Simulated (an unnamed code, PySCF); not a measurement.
Wanted: the gas-phase enthalpy of formation of C=CCCl at 298 K. Reaction (SMILES): C=CCCl + 2 C (CH4) → C=C (C2H4) [ethene] + CC (C2H6) [ethane] + CCl (CH3Cl); bond separation energy.

Geometries: B3LYP-D3(BJ)/def2-TZVP minima from the unnamed code, one conformer each, not searched for the lowest. Correlated levels leave the core frozen unless marked. UHF or UKS for open shells. Spin-orbit coupling is left out. Non-relativistic. CBS(X,Y): correlation extrapolated as X^-3; Hartree-Fock from the larger set. The bracket is a focal-point correction in the basis named. Thermal terms are rigid-rotor harmonic-oscillator values from B3LYP-D3(BJ) frequencies (PySCF) at 298.15 K and 1 atm. 1 Eh = 627.5095 kcal/mol. PBE is always shown; the other two functionals were drawn at random. The atomisation route leaves out scalar relativity and anharmonic zero-point terms, the atoms' spin-orbit terms, and in the frozen-core level the core correlation. Atomic data: G2/97 table in ASE.

Tabulated enthalpies of formation of the partners: C (CH4) -17.8 kcal/mol, ATcT 1.112; C=C (C2H4) 12.6 kcal/mol, ATcT 1.112; CC (C2H6) -20.0 kcal/mol, ATcT 1.112; CCl (CH3Cl) -19.7 kcal/mol, ATcT 1.112.

```tsv
level	computed ΔH of the reaction (kcal/mol)	ΔHf by atomisation and measured atoms (kcal/mol)
PBE/def2-TZVPD (unnamed code)	8.7	-17.4
r2SCAN-D4/def2-TZVPD (unnamed code + dftd4)	9.6	-2.1
wB97M-V/def2-TZVPD (unnamed code)	8.2	-1.3
RI-MP2/CBS(cc-pV(T+d)Z,cc-pV(Q+d)Z)+[CCSD(T)-MP2]/cc-pV(T+d)Z (unnamed code)	8.4	0.4
```

### Question
Derive ΔHf from the reaction at each level, and compare how far the levels part by the two routes.

### Answer

The partners sum to 8.5 kcal/mol (products minus other reactants), so ΔHf = (8.5 - ΔH):
- PBE/def2-TZVPD: -0.2
- r2SCAN-D4/def2-TZVPD: -1.1
- wB97M-V/def2-TZVPD: 0.3
- RI-MP2/CBS(cc-pV(T+d)Z,cc-pV(Q+d)Z)+[CCSD(T)-MP2]/cc-pV(T+d)Z: 0.1
All levels span 1.4 kcal/mol by the reaction and 17.8 by atomisation; without PBE they span 1.4 and 2.5. The target has no sound value in the tables used.
